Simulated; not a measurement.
in.yaml

```yaml
crystal:
  periodic: [false, false, false]
  atoms:
    - {symbol: Ta, position_ang: [0.000152, 0.002036, 0.367312]}
    - {symbol: Si, position_ang: [-0.000682, -0.014107, -2.144644]}
    - {symbol: H, position_ang: [0.047282, 1.230856, -3.105857]}
    - {symbol: H, position_ang: [-0.055495, -1.203264, -3.076055]}
basis:
  gaussian: {orbitals: def2-TZVPP}
magnetization: {spin_polarized: false, initial_magnetization: 5}
correlation: {method: fci, electrons: all}
scf: {lower_state_search: light}
```

```sh
$ dft run in.yaml --threads 1 --pin off --events-out ev --progress --plain --max-ram 2393MiB
```

Q: One thing in this input was set wrong on purpose, beside settings that are merely unusual. What is the gravest fault, and what does the program do?

A: Too large for memory. How the run ends: out of memory.
```
1555 factors; integrals over basis functions are off by at most 9.2e-7 eV
mean field evaluation 1: about -9422.9492 eV, gradient 1.3e1 eV
mean field evaluation 2: about -9422.9497 eV, gradient 1.3e1 eV
mean field evaluation 4: about -9424.9302 eV, gradient 2.6e0 eV
mean field evaluation 8: about -9425.1642 eV, gradient 3.6e-1 eV
mean field evaluation 16: about -9425.1789 eV, gradient 1.1e-5 eV
mean field evaluation 32: about -9425.0972 eV, gradient 4.6e-1 eV
mean field evaluation 64: about -9424.8512 eV, gradient 1.3e0 eV
mean field evaluation 96: about -9422.9498 eV, gradient 1.3e1 eV
mean field -9425.17888101 eV, -346.3689352614 hartree, gradient 2.0e-6 eV, S^2 8.750000; 12 other end points of the search recorded, 0 dependent functions left out
mean field evaluation 128: about -9425.3669 eV, gradient 1.0e0 eV
mean field evaluation 160: about -9425.3505 eV, gradient 3.3e-1 eV
mean field evaluation 192: about -9425.3839 eV, gradient 2.3e-1 eV
reference -9425.17888101 eV, -346.3689352614 hartree; 17, 12 occupied and 109, 114 virtual orbitals, 1555 factors
Error: with its determinants' occupation strings, the run needs more than 1.7e10 GiB of memory, and 2.33 GiB are given
refused for memory
```

Cost: the run behind this (4 atoms in its input) lasted 35 s of wall time on one thread of Arm Neoverse V2. The host was shared with other jobs. The program was a development build.
